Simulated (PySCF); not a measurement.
Isoxazole, C₃H₃NO.
SMILES with atom numbers: `[cH:1]1[cH:2][n:3][o:4][cH:5]1` (hydrogens: H6 on C1; H7 on C2; H8 on C5)

The same species was optimised twice, with GFN2-xTB and with PBE0-D3(BJ)/def2-SVP (PySCF), and the same property calculations (PySCF, gas phase) were run on both structures.

| coordinate | GFN2-xTB | PBE0-D3(BJ)/def2-SVP | change |
| --- | --- | --- | --- |
| C2–H7 (Å) | 1.071 | 1.090 | +0.019 |
| C1–H6 (Å) | 1.069 | 1.086 | +0.017 |
| C5–H8 (Å) | 1.072 | 1.088 | +0.016 |
| N3–O4 (Å) | 1.349 | 1.361 | +0.012 |
| C1–C2 (Å) | 1.414 | 1.422 | +0.008 |
| C2–N3 (Å) | 1.303 | 1.307 | +0.004 |
| C1–C5 (Å) | 1.363 | 1.361 | -0.002 |
| O4–C5 (Å) | 1.334 | 1.333 | -0.001 |
| C2–N3–O4 (°) | 107.2 | 105.8 | -1.4 |
| O4–C5–H8 (°) | 117.4 | 116.2 | -1.2 |
| N3–C2–H7 (°) | 120.4 | 119.2 | -1.2 |
| C1–C2–N3 (°) | 110.8 | 111.8 | +1.0 |
| C1–C5–H8 (°) | 133.0 | 133.8 | +0.8 |
| N3–O4–C5 (°) | 109.2 | 109.9 | +0.7 |
| C2–C1–H6 (°) | 128.3 | 128.9 | +0.6 |
| C2–C1–C5 (°) | 103.1 | 102.5 | -0.6 |

Rotational constants: A = 9935, B = 9872, C = 4952 MHz (GFN2-xTB) against A = 9923, B = 9736, C = 4914 MHz (PBE0-D3(BJ)/def2-SVP). Point groups within 0.08 Å: Cs and Cs.

On the GFN2-xTB structure: HOMO (eV) -7.89 [PBE0/pcSseg-1]; LUMO (eV) -0.46 [PBE0/pcSseg-1]; dipole (D) 2.98 [PBE0/pcSseg-1]; GIAO shielding of C1 (ppm) 76.2 [PBE0/pcSseg-1]; GIAO shielding of C2 (ppm) 34.1 [PBE0/pcSseg-1]; GIAO shielding of N3 (ppm) -156.2 [PBE0/pcSseg-1]; GIAO shielding of O4 (ppm) -74.3 [PBE0/pcSseg-1]; GIAO shielding of C5 (ppm) 22.1 [PBE0/pcSseg-1].

Q: What do these properties become on the PBE0-D3(BJ)/def2-SVP structure?

A: 
```
                                    property          level  on GFN2-xTB  on PBE0-D3(BJ)/def2-SVP  change
                                   HOMO (eV)  PBE0/pcSseg-1        -7.89                    -7.91   -0.02
                                   LUMO (eV)  PBE0/pcSseg-1        -0.46                    -0.48   -0.02
                                  dipole (D)  PBE0/pcSseg-1         2.98                     3.00   +0.02
energy, GFN2-xTB geometry as zero (kcal/mol)  PBE0/pcSseg-1          0.0                     -0.5    -0.5
                  GIAO shielding of C1 (ppm)  PBE0/pcSseg-1         76.2                     76.5    +0.3
                  GIAO shielding of C2 (ppm)  PBE0/pcSseg-1         34.1                     31.8    -2.3
                  GIAO shielding of N3 (ppm)  PBE0/pcSseg-1       -156.2                   -157.1    -0.9
                  GIAO shielding of O4 (ppm)  PBE0/pcSseg-1        -74.3                    -79.6    -5.3
                  GIAO shielding of C5 (ppm)  PBE0/pcSseg-1         22.1                     21.9    -0.2
```

The heavy atoms differ by 0.009 Å rms after alignment. Among all bonds C2–H7 changes most (+0.019 Å). Changes are differences of the printed values. Neither structure is proved a minimum here.

Wall time of the runs with 8 atoms in the input: PBE0/pcSseg-1 NMR shielding (2 runs), 4.9 to 5.8 s each; PBE0-D3(BJ)/def2-SVP geometry optimisation, 16 s. They ran on one thread (processor not recorded). Each time covers all that its run computed.
